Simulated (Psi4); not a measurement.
# BH3 (SMILES B): SCS-DLPNO-MP2/pcseg-2 (density fitting, density fitting for correlation, pno convergence loose)

Aim: the energy change on altering one bond length of BH3 at SCS-DLPNO-MP2/pcseg-2 (density fitting, density fitting for correlation, pno convergence loose), from 2 runs. The job is set up through a Python script.

The results are computed with Psi4 1.11.

4 further runs of the same task are left out: 1 that didn't finish, 3 set aside as unsound or not needed.

## (1) Starting point

The species is BH3 (4 atoms), meant as a singlet with charge 0. SMILES: `B`. Geometry: relaxed at PBE0-D4/def2-TZVP.

Bond lengths: B1–H2 1.193 Å, B1–H3 1.193 Å, B1–H4 1.193 Å. Angles: H2–B1–H3 120.0°, H2–B1–H4 120.0°, H3–B1–H4 120.0°.

## (2) The energy at SCS-DLPNO-MP2/pcseg-2 (density fitting, density fitting for correlation, pno convergence loose)

bh3.xyz reads:

```xyz
4
BH3
B      0.013900    -0.015100    -0.005100
H      0.982200     0.381700     0.568800
H     -0.276200    -1.171800     0.043000
H     -0.664400     0.744900    -0.626900
```

job.py reads:

```python
import psi4

psi4.set_memory('1600 MB')
psi4.set_num_threads(1)
psi4.set_output_file('bh3.out', False)

with open('bh3.xyz') as f:
    atoms = ''.join(f.readlines()[2:])
geom = psi4.geometry('0 1\n' + atoms + 'symmetry c1')

psi4.set_options({
    'basis': 'pcseg-2',
    'scf_type': 'df',
    'freeze_core': True,
    'pno_convergence': 'loose',
})

result, w = psi4.energy("scs-dlpno-mp2", molecule=geom, return_wfn=True)
print(f'total energy {result:.8f} hartree = {result * 27.211386:.5f} eV')
```

Started as:

```
$ python job.py
```

bh3.out:

```text
[...]
  Running in c1 symmetry.
[...]
  Nuclear repulsion =    7.418838234776623
[...]
  Multiplicity = 1
[...]
  Nalpha       = 4
  Nbeta        = 4
[...]
    Number of basis functions: 72
[...]
   @DF-RHF iter   1:   -26.39071599711687   -7.40038e-01   1.30760e-03 ADIIS/DIIS
[...]
    Orbital Energies [Eh]
    ---------------------
    Doubly Occupied:
       1A     -7.608634     2A     -0.703011     3A     -0.497629
       4A     -0.497619
[...]
  @DF-RHF Final Energy:   -26.39917816918298
   => Energetics <=
    Nuclear Repulsion Energy =              7.4188382347766231
    One-Electron Energy =                 -49.0222462640343224
    Two-Electron Energy =                  15.2042298600747152
    Total Energy =                        -26.3991781691829850
[...]
 Multipole Moments:
 ------------------------------------------------------------------------------------
     Multipole            Electronic (a.u.)      Nuclear  (a.u.)        Total (a.u.)
 ------------------------------------------------------------------------------------
 L = 1.  Multiply by 2.5417464519 to convert [e a0] to [Debye]
 Dipole X            :          0.0001095           -0.0000804            0.0000291
 Dipole Y            :         -0.0000963            0.0000804           -0.0000159
 Dipole Z            :         -0.0002344            0.0001608           -0.0000736
 Magnitude           :                                                    0.0000807
[...]
  @LMP2 iter   3:  -0.112094417913 -4.035e-08  1.323e-07
[...]
```

On the terminal:

```text
total energy -26.52413185 hartree = -721.75839 eV
```

Wall time 3 s (1 thread of Intel Xeon Platinum 8259CL at 2.50GHz (Skylake/Cascade Lake), shared host); peak memory 0.2 GiB.

## (3) The distorted shape

bh3.py reads:

```python
import psi4

psi4.set_memory('1600 MB')
psi4.set_num_threads(1)
psi4.core.set_output_file('run.log', False)

mol = psi4.geometry("""
B      0.53895367    -0.60297381     0.46034295
H      2.36877548     0.14686951     1.54485678
H     -0.00925588    -2.78882002     0.55123878
H     -1.25553404     1.40765699    -1.18466931
units au
symmetry c1
""")

psi4.set_options({
    'scf_type': 'df',
    'freeze_core': True,
    'pno_convergence': 'loose',
})

energy_value = psi4.energy("scs-dlpno-mp2/pcseg-2")
print(f'scs-dlpno-mp2/pcseg-2 energy: {energy_value:.10f} Eh')
```

Started as:

```
$ python bh3.py
```

run.log:

```text
[...]
  Running in c1 symmetry.
[...]
  Nuclear repulsion =    6.698151729347991
[...]
  Multiplicity = 1
[...]
  Nalpha       = 4
  Nbeta        = 4
[...]
    Number of basis functions: 72
[...]
   @DF-RHF iter   1:   -26.33556737344633   -7.88713e-01   1.17084e-03 DIIS/ADIIS
[...]
    Orbital Energies [Eh]
    ---------------------
    Doubly Occupied:
       1A     -7.664652     2A     -0.694048     3A     -0.517654
       4A     -0.423851
[...]
  @DF-RHF Final Energy:   -26.34414314227563
   => Energetics <=
    Nuclear Repulsion Energy =              6.6981517293479911
    One-Electron Energy =                 -47.4841805300709936
    Two-Electron Energy =                  14.4418856584473758
    Total Energy =                        -26.3441431422756267
[...]
 Multipole Moments:
 ------------------------------------------------------------------------------------
     Multipole            Electronic (a.u.)      Nuclear  (a.u.)        Total (a.u.)
 ------------------------------------------------------------------------------------
 L = 1.  Multiply by 2.5417464519 to convert [e a0] to [Debye]
 Dipole X            :          0.4251022           -0.2182004            0.2069018
 Dipole Y            :         -0.4762755            0.2444727           -0.2318028
 Dipole Z            :          0.3893824           -0.1997902            0.1895922
 Magnitude           :                                                    0.3639864
[...]
  @LMP2 iter   3:  -0.112453756999 -5.902e-08  1.587e-07
[...]
```

The script printed:

```text
scs-dlpno-mp2/pcseg-2 energy: -26.4700112630 Eh
```

It took 3 s on 1 thread of Intel Xeon Platinum 8259CL at 2.50GHz (Skylake/Cascade Lake), shared host; peak memory 0.2 GiB.

## (4) Results

At SCS-DLPNO-MP2/pcseg-2 (density fitting, density fitting for correlation, pno convergence loose), 1 core orbital frozen:

```
                                                         quantity         value
                                        first shape: total energy  -26.52413 Eh
                 first shape: HOMO energy (Hartree–Fock orbitals)     -13.54 eV
                 first shape: LUMO energy (Hartree–Fock orbitals)       1.34 eV
               first shape: HOMO–LUMO gap (Hartree–Fock orbitals)      14.88 eV
          first shape: correlation energy (1 core orbital frozen)    -125.0 mEh
                                    distorted shape: total energy  -26.47001 Eh
             distorted shape: HOMO energy (Hartree–Fock orbitals)     -11.53 eV
             distorted shape: LUMO energy (Hartree–Fock orbitals)       1.12 eV
           distorted shape: HOMO–LUMO gap (Hartree–Fock orbitals)      12.65 eV
      distorted shape: correlation energy (1 core orbital frozen)    -125.9 mEh
energy change with the B1–H4 bond stretched from 1.193 to 1.671 Å      1.473 eV
```

In words: With the B1–H4 bond stretched from 1.193 to 1.671 Å the energy rises by 1.47 eV (142 kJ/mol). The first shape isn't relaxed at this level, so the change isn't measured from a minimum.
